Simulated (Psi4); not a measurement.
# CH (SMILES [CH]): UMP2/def2-SV(P) (density fitting, density fitting for correlation, sweep point 1)

What is the vertical doublet–quartet gap of CH at UMP2/def2-SV(P) (density fitting, density fitting for correlation, sweep point 1)? 

The results are computed with Psi4 1.11.

### 1 The structure to begin with

CH: 2 atoms, total charge 0, spin state doublet. As SMILES, `[CH]`. The coordinates come from a PBE0-D4/def2-TZVP relaxation.

Bond lengths: C1–H2 1.122 Å.

### 2 A single-point energy at UMP2/def2-SV(P) (density fitting, density fitting for correlation, sweep point 1)

job.inp reads:

```
memory 1600 MB

molecule geom {
  0 2
  C      0.000000     0.000000    -0.004060
  H      0.000000     0.000000     1.118400
  symmetry c1
}

set globals {
  basis           def2-SV(P)
  reference       uhf
  puream          true
  scf_type        df
  num_frozen_docc 1
  maxiter         100
}

energy('mp2')
```

On the command line:

```bash
$ psi4 job.inp job.out -n 1
```

job.out:

```text
Psi4 1.11 release

   => Loading Basis Set <=

    Name: DEF2-SV(P)
    Role: ORBITAL
    Keyword: BASIS

         ---------------------------------------------------------
                                   SCF
                              UHF Reference
                        1 Threads,   1525 MiB Core
         ---------------------------------------------------------

  ==> Geometry <==

    Molecular point group: c1
    Full point group: C_inf_v

    Geometry (in Angstrom), charge = 0, multiplicity = 2:

       Center              X                  Y                   Z               Mass
    ------------   -----------------  -----------------  -----------------  -----------------
         C            0.000000000000     0.000000000000    -0.086966367004    12.000000000000
         H            0.000000000000     0.000000000000     1.035493632996     1.007825032230

  Running in c1 symmetry.

  Rotational constants: A = ************  B =     14.39107  C =     14.39107 [cm^-1]
  Rotational constants: A = ************  B = 431433.38845  C = 431433.38845 [MHz]
  Nuclear repulsion =    2.828664953780090

  Charge       = 0
  Multiplicity = 2
  Electrons    = 7
  Nalpha       = 4
  Nbeta        = 3

  ==> Algorithm <==

  SCF Algorithm Type is DF.
  DIIS enabled.
  MOM disabled.
  Fractional occupation disabled.
  Guess Type is SAD.
  Energy threshold   = 1.00e-08
  Density threshold  = 1.00e-08
  Integral threshold = 1.00e-12

  ==> Primary Basis <==

  Basis Set: DEF2-SV(P)
    Blend: DEF2-SV(P)
    Number of shells: 8
    Number of basis functions: 16
    Number of Cartesian functions: 17
    Spherical Harmonics?: true
    Max angular momentum: 2

   => Loading Basis Set <=

    Name: (DEF2-SV(P) AUX)
    Role: JKFIT
    Keyword: DF_BASIS_SCF

  ==> Integral Setup <==

  DFHelper Memory: AOs need 0.000 GiB; user supplied 1.118 GiB.
  SCF_SUBTYPE=INCORE selected. In-core MEM_DF algorithm will be used.
  Using in-core AOs.

  ==> MemDFJK: Density-Fitted J/K Matrices <==

    J tasked:                   Yes
    K tasked:                   Yes
    wK tasked:                   No
    Memory [MiB]:              1144
    Algorithm:                 Core
    Schwarz Cutoff:           1E-12
    Mask sparsity (%):       0.0000
    Fitting Condition:        1E-10

   => Auxiliary Basis Set <=

  Basis Set: (DEF2-SV(P) AUX)
    Blend: DEF2-UNIVERSAL-JKFIT
    Number of shells: 31
    Number of basis functions: 93
    Number of Cartesian functions: 109
    Spherical Harmonics?: true
    Max angular momentum: 4

  Minimum eigenvalue in the overlap matrix is 4.2690900477E-02.
  Reciprocal condition number of the overlap matrix is 1.3811902337E-02.
    Using symmetric orthogonalization.

  ==> Pre-Iterations <==

  SCF Guess: Superposition of Atomic Densities via on-the-fly atomic UHF (no occupation information).

   -------------------------
    Irrep   Nso     Nmo
   -------------------------
     A         16      16
   -------------------------
    Total      16      16
   -------------------------

  ==> Iterations <==

                           Total Energy        Delta E     RMS |[F,P]|

   @DF-UHF iter SAD:   -37.44377781323604   -3.74438e+01   0.00000e+00
   @DF-UHF iter   1:   -38.21886689200462   -7.75089e-01   7.75072e-03 ADIIS/DIIS
   @DF-UHF iter   2:   -38.22985769586492   -1.09908e-02   1.80609e-03 ADIIS/DIIS
   @DF-UHF iter   3:   -38.23059739008928   -7.39694e-04   5.94610e-04 ADIIS/DIIS
   @DF-UHF iter   4:   -38.23071748623857   -1.20096e-04   2.21902e-04 ADIIS/DIIS
   @DF-UHF iter   5:   -38.23073893840985   -2.14522e-05   7.68619e-05 DIIS
   @DF-UHF iter   6:   -38.23074205991033   -3.12150e-06   3.12178e-05 DIIS
   @DF-UHF iter   7:   -38.23074278554713   -7.25637e-07   9.32856e-06 DIIS
   @DF-UHF iter   8:   -38.23074284914727   -6.36001e-08   1.48231e-06 DIIS
   @DF-UHF iter   9:   -38.23074285002483   -8.77563e-10   4.17506e-07 DIIS
   @DF-UHF iter  10:   -38.23074285010217   -7.73355e-11   5.66776e-08 DIIS
   @DF-UHF iter  11:   -38.23074285010341   -1.24345e-12   8.31383e-09 DIIS
  Energy and wave function converged.

  ==> Post-Iterations <==

   @Spin Contamination Metric:   6.213209272E-03
   @S^2 Expected:                7.500000000E-01
   @S^2 Observed:                7.562132093E-01
   @S   Expected:                5.000000000E-01
   @S   Observed:                5.000000000E-01

    Orbital Energies [Eh]
    ---------------------

    Alpha Occupied:

       1A    -11.323375     2A     -0.868379     3A     -0.469839
       4A     -0.425086

    Alpha Virtual:

       5A      0.045512     6A      0.212799     7A      0.567428
       8A      0.644059     9A      0.644123    10A      0.727366
      11A      0.888140    12A      1.916258    13A      1.931085
      14A      1.932050    15A      1.946763    16A      2.328588

    Beta Occupied:

       1A    -11.298207     2A     -0.777609     3A     -0.428747

    Beta Virtual:

       4A      0.069823     5A      0.125658     6A      0.223989
       7A      0.594687     8A      0.660102     9A      0.744730
      10A      0.796244    11A      0.908727    12A      1.958883
      13A      2.011984    14A      2.024157    15A      2.025223
      16A      2.361417

    Final Occupation by Irrep:
              A
    DOCC [     3 ]
    SOCC [     1 ]
    NA   [     4 ]
    NB   [     3 ]

  @DF-UHF Final Energy:   -38.23074285010341

   => Energetics <=

    Nuclear Repulsion Energy =              2.8286649537800899
    One-Electron Energy =                 -56.5275725418706898
    Two-Electron Energy =                  15.4681647379871912
    Total Energy =                        -38.2307428501034110

  UHF NO Occupations:
  HONO-2 :    2  A 1.9996599
  HONO-1 :    3  A 1.9972299
  HONO-0 :    4  A 1.0000000
  LUNO+0 :    5  A 0.0027701
  LUNO+1 :    6  A 0.0003401
  LUNO+2 :    7  A 0.0000003
  LUNO+3 :    8  A 0.0000000

Computation Completed

Properties will be evaluated at   0.000000,   0.000000,   0.000000 [a0]

Properties computed using the SCF density matrix

 Multipole Moments:

 ------------------------------------------------------------------------------------
     Multipole            Electronic (a.u.)      Nuclear  (a.u.)        Total (a.u.)
 ------------------------------------------------------------------------------------

 L = 1.  Multiply by 2.5417464519 to convert [e a0] to [Debye]
 Dipole X            :         -0.0000000            0.0000000           -0.0000000
 Dipole Y            :         -0.0000000            0.0000000           -0.0000000
 Dipole Z            :         -0.2996475            0.9707437            0.6710962
 Magnitude           :                                                    0.6710962

 ------------------------------------------------------------------------------------

	total time  =          1 seconds =       0.02 minutes

  //>>>>>>>>>>>>>>>>>>>>>>>>>>>>>>>>>>>//
  //               DFMP2               //
  //<<<<<<<<<<<<<<<<<<<<<<<<<<<<<<<<<<<//

   => Loading Basis Set <=

    Name: (DEF2-SV(P) AUX)
    Role: RIFIT
    Keyword: DF_BASIS_MP2

	 --------------------------------------------------------
	                          DF-MP2
	      2nd-Order Density-Fitted Moller-Plesset Theory
	              UMP2 Wavefunction,   1 Threads

	 --------------------------------------------------------

	 --------------------------------------------------------
	                 NBF =    16, NAUX =    62
	 --------------------------------------------------------
	   CLASS    FOCC     OCC    AOCC    AVIR     VIR    FVIR
	   ALPHA       1       4       3      12      12       0
	    BETA       1       3       2      13      13       0
	 --------------------------------------------------------

	-----------------------------------------------------------
	 ==================> DF-MP2 Energies <====================
	-----------------------------------------------------------
	 Reference Energy          =     -38.2307428501034110 [Eh]
	 Singles Energy            =      -0.0000000000000000 [Eh]
	 Same-Spin Energy          =      -0.0103232820279226 [Eh]
	 Opposite-Spin Energy      =      -0.0608173842171308 [Eh]
	 Correlation Energy        =      -0.0711406662450534 [Eh]
	 Total Energy              =     -38.3018835163484610 [Eh]
	-----------------------------------------------------------
	 ================> DF-SCS-MP2 Energies <==================
	-----------------------------------------------------------
	 SCS Same-Spin Scale       =       0.3333333333333333 [-]
	 SCS Opposite-Spin Scale   =       1.2000000000000000 [-]
	 SCS Same-Spin Energy      =      -0.0034410940093075 [Eh]
	 SCS Opposite-Spin Energy  =      -0.0729808610605570 [Eh]
	 SCS Correlation Energy    =      -0.0764219550698645 [Eh]
	 SCS Total Energy          =     -38.3071648051732723 [Eh]
	-----------------------------------------------------------

	total time  =          0 seconds =       0.00 minutes

    Psi4 run time: 0:00:01.27
```

Run time: 2.9 s. Hardware: 1 thread of Intel Xeon at 2.70GHz, shared host; peak memory 0.19 GiB.

### 3 The quartet at the same level

input.dat reads:

```
memory 1600 MB

molecule m {
  0 4
  C      0.000000     0.000000    -0.004060
  H      0.000000     0.000000     1.118400
  units angstrom
  symmetry c1
}

set globals {
  basis           def2-SV(P)
  reference       uhf
  puream          true
  scf_type        df
  num_frozen_docc 1
  maxiter         100
}

energy('mp2')
```

On the command line:

```bash
$ psi4 -n 1 input.dat output.dat
```

output.dat:

```text
Psi4 1.11 release

   => Loading Basis Set <=

    Name: DEF2-SV(P)
    Role: ORBITAL
    Keyword: BASIS

         ---------------------------------------------------------
                                   SCF
                              UHF Reference
                        1 Threads,   1525 MiB Core
         ---------------------------------------------------------

  ==> Geometry <==

    Molecular point group: c1
    Full point group: C_inf_v

    Geometry (in Angstrom), charge = 0, multiplicity = 4:

       Center              X                  Y                   Z               Mass
    ------------   -----------------  -----------------  -----------------  -----------------
         C            0.000000000000     0.000000000000    -0.086966367004    12.000000000000
         H            0.000000000000     0.000000000000     1.035493632996     1.007825032230

  Running in c1 symmetry.

  Rotational constants: A = ************  B =     14.39107  C =     14.39107 [cm^-1]
  Rotational constants: A = ************  B = 431433.38845  C = 431433.38845 [MHz]
  Nuclear repulsion =    2.828664953780090

  Charge       = 0
  Multiplicity = 4
  Electrons    = 7
  Nalpha       = 5
  Nbeta        = 2

  ==> Algorithm <==

  SCF Algorithm Type is DF.
  DIIS enabled.
  MOM disabled.
  Fractional occupation disabled.
  Guess Type is SAD.
  Energy threshold   = 1.00e-08
  Density threshold  = 1.00e-08
  Integral threshold = 1.00e-12

  ==> Primary Basis <==

  Basis Set: DEF2-SV(P)
    Blend: DEF2-SV(P)
    Number of shells: 8
    Number of basis functions: 16
    Number of Cartesian functions: 17
    Spherical Harmonics?: true
    Max angular momentum: 2

   => Loading Basis Set <=

    Name: (DEF2-SV(P) AUX)
    Role: JKFIT
    Keyword: DF_BASIS_SCF

  ==> Integral Setup <==

  DFHelper Memory: AOs need 0.000 GiB; user supplied 1.118 GiB.
  SCF_SUBTYPE=INCORE selected. In-core MEM_DF algorithm will be used.
  Using in-core AOs.

  ==> MemDFJK: Density-Fitted J/K Matrices <==

    J tasked:                   Yes
    K tasked:                   Yes
    wK tasked:                   No
    Memory [MiB]:              1144
    Algorithm:                 Core
    Schwarz Cutoff:           1E-12
    Mask sparsity (%):       0.0000
    Fitting Condition:        1E-10

   => Auxiliary Basis Set <=

  Basis Set: (DEF2-SV(P) AUX)
    Blend: DEF2-UNIVERSAL-JKFIT
    Number of shells: 31
    Number of basis functions: 93
    Number of Cartesian functions: 109
    Spherical Harmonics?: true
    Max angular momentum: 4

  Minimum eigenvalue in the overlap matrix is 4.2690900477E-02.
  Reciprocal condition number of the overlap matrix is 1.3811902337E-02.
    Using symmetric orthogonalization.

  ==> Pre-Iterations <==

  SCF Guess: Superposition of Atomic Densities via on-the-fly atomic UHF (no occupation information).

   -------------------------
    Irrep   Nso     Nmo
   -------------------------
     A         16      16
   -------------------------
    Total      16      16
   -------------------------

  ==> Iterations <==

                           Total Energy        Delta E     RMS |[F,P]|

   @DF-UHF iter SAD:   -37.44377781323604   -3.74438e+01   0.00000e+00
   @DF-UHF iter   1:   -38.22638044090806   -7.82603e-01   7.80535e-03 DIIS/ADIIS
   @DF-UHF iter   2:   -38.24050745100468   -1.41270e-02   2.58242e-03 DIIS/ADIIS
   @DF-UHF iter   3:   -38.24281676212512   -2.30931e-03   1.05498e-03 DIIS/ADIIS
   @DF-UHF iter   4:   -38.24338872524319   -5.71963e-04   4.89256e-04 DIIS/ADIIS
   @DF-UHF iter   5:   -38.24355464568415   -1.65920e-04   1.77441e-04 DIIS/ADIIS
   @DF-UHF iter   6:   -38.24357462584639   -1.99802e-05   4.14763e-05 DIIS
   @DF-UHF iter   7:   -38.24357549777289   -8.71926e-07   9.65922e-06 DIIS
   @DF-UHF iter   8:   -38.24357553700088   -3.92280e-08   1.60730e-06 DIIS
   @DF-UHF iter   9:   -38.24357553807339   -1.07251e-09   2.86787e-07 DIIS
   @DF-UHF iter  10:   -38.24357553810423   -3.08376e-11   7.36905e-08 DIIS
   @DF-UHF iter  11:   -38.24357553810627   -2.03926e-12   7.51783e-09 DIIS
  Energy and wave function converged.

  ==> Post-Iterations <==

   @Spin Contamination Metric:   4.836514751E-03
   @S^2 Expected:                3.750000000E+00
   @S^2 Observed:                3.754836515E+00
   @S   Expected:                1.500000000E+00
   @S   Observed:                1.500000000E+00

    Orbital Energies [Eh]
    ---------------------

    Alpha Occupied:

       1A    -11.301599     2A     -0.926037     3A     -0.562347
       4A     -0.438901     5A     -0.438901

    Alpha Virtual:

       6A      0.211036     7A      0.525193     8A      0.617436
       9A      0.642461    10A      0.642461    11A      0.882931
      12A      1.880057    13A      1.880057    14A      1.894618
      15A      1.894618    16A      2.277829

    Beta Occupied:

       1A    -11.222052     2A     -0.673324

    Beta Virtual:

       3A      0.059464     4A      0.177791     5A      0.177791
       6A      0.258806     7A      0.665899     8A      0.717385
       9A      0.839738    10A      0.839738    11A      0.977469
      12A      2.058480    13A      2.058480    14A      2.109663
      15A      2.109663    16A      2.412758

    Final Occupation by Irrep:
              A
    DOCC [     2 ]
    SOCC [     3 ]
    NA   [     5 ]
    NB   [     2 ]

  @DF-UHF Final Energy:   -38.24357553810627

   => Energetics <=

    Nuclear Repulsion Energy =              2.8286649537800899
    One-Electron Energy =                 -56.5813199929675790
    Two-Electron Energy =                  15.5090795010812190
    Total Energy =                        -38.2435755381062705

  UHF NO Occupations:
  HONO-2 :    3  A 1.0000000
  HONO-1 :    4  A 1.0000000
  HONO-0 :    5  A 1.0000000
  LUNO+0 :    6  A 0.0024205
  LUNO+1 :    7  A 0.0000007
  LUNO+2 :    8  A 0.0000000
  LUNO+3 :    9  A 0.0000000

Computation Completed

Properties will be evaluated at   0.000000,   0.000000,   0.000000 [a0]

Properties computed using the SCF density matrix

 Multipole Moments:

 ------------------------------------------------------------------------------------
     Multipole            Electronic (a.u.)      Nuclear  (a.u.)        Total (a.u.)
 ------------------------------------------------------------------------------------

 L = 1.  Multiply by 2.5417464519 to convert [e a0] to [Debye]
 Dipole X            :         -0.0000000            0.0000000           -0.0000000
 Dipole Y            :         -0.0000000            0.0000000           -0.0000000
 Dipole Z            :         -0.7514913            0.9707437            0.2192524
 Magnitude           :                                                    0.2192524

 ------------------------------------------------------------------------------------

	total time  =          1 seconds =       0.02 minutes

  //>>>>>>>>>>>>>>>>>>>>>>>>>>>>>>>>>>>//
  //               DFMP2               //
  //<<<<<<<<<<<<<<<<<<<<<<<<<<<<<<<<<<<//

   => Loading Basis Set <=

    Name: (DEF2-SV(P) AUX)
    Role: RIFIT
    Keyword: DF_BASIS_MP2

	 --------------------------------------------------------
	                          DF-MP2
	      2nd-Order Density-Fitted Moller-Plesset Theory
	              UMP2 Wavefunction,   1 Threads

	 --------------------------------------------------------

	 --------------------------------------------------------
	                 NBF =    16, NAUX =    62
	 --------------------------------------------------------
	   CLASS    FOCC     OCC    AOCC    AVIR     VIR    FVIR
	   ALPHA       1       5       4      11      11       0
	    BETA       1       2       1      14      14       0
	 --------------------------------------------------------

	-----------------------------------------------------------
	 ==================> DF-MP2 Energies <====================
	-----------------------------------------------------------
	 Reference Energy          =     -38.2435755381062705 [Eh]
	 Singles Energy            =      -0.0000000000000000 [Eh]
	 Same-Spin Energy          =      -0.0184392133053448 [Eh]
	 Opposite-Spin Energy      =      -0.0353857745541753 [Eh]
	 Correlation Energy        =      -0.0538249878595201 [Eh]
	 Total Energy              =     -38.2974005259657915 [Eh]
	-----------------------------------------------------------
	 ================> DF-SCS-MP2 Energies <==================
	-----------------------------------------------------------
	 SCS Same-Spin Scale       =       0.3333333333333333 [-]
	 SCS Opposite-Spin Scale   =       1.2000000000000000 [-]
	 SCS Same-Spin Energy      =      -0.0061464044351149 [Eh]
	 SCS Opposite-Spin Energy  =      -0.0424629294650103 [Eh]
	 SCS Correlation Energy    =      -0.0486093339001253 [Eh]
	 SCS Total Energy          =     -38.2921848720063949 [Eh]
	-----------------------------------------------------------

	total time  =          0 seconds =       0.00 minutes

    Psi4 run time: 0:00:01.28
```

It took 3.6 s on 1 thread of Intel Xeon at 2.70GHz, shared host; peak memory 0.19 GiB.

### 4 Outcome

At UMP2/def2-SV(P) (density fitting, density fitting for correlation, sweep point 1), 1 core orbital frozen:

| quantity | value |
| --- | --- |
| doublet: total energy | -38.30188 Eh |
| doublet: HOMO energy (Hartree–Fock orbitals) (highest over α and β) | -11.57 eV |
| doublet: LUMO energy (Hartree–Fock orbitals) (lowest over α and β) | 1.24 eV |
| doublet: correlation energy (1 core orbital frozen) | -71.1 mEh |
| doublet: ⟨S²⟩ of the reference determinant | 0.756 |
| quartet: total energy | -38.29740 Eh |
| quartet: HOMO energy (Hartree–Fock orbitals) (highest over α and β) | -11.94 eV |
| quartet: LUMO energy (Hartree–Fock orbitals) (lowest over α and β) | 1.62 eV |
| quartet: correlation energy (1 core orbital frozen) | -53.8 mEh |
| quartet: ⟨S²⟩ of the reference determinant | 3.755 |
| vertical energy of the quartet above the doublet | 0.122 eV |

In words: At this shape the quartet lies 0.12 eV (2.8 kcal/mol) above the doublet.
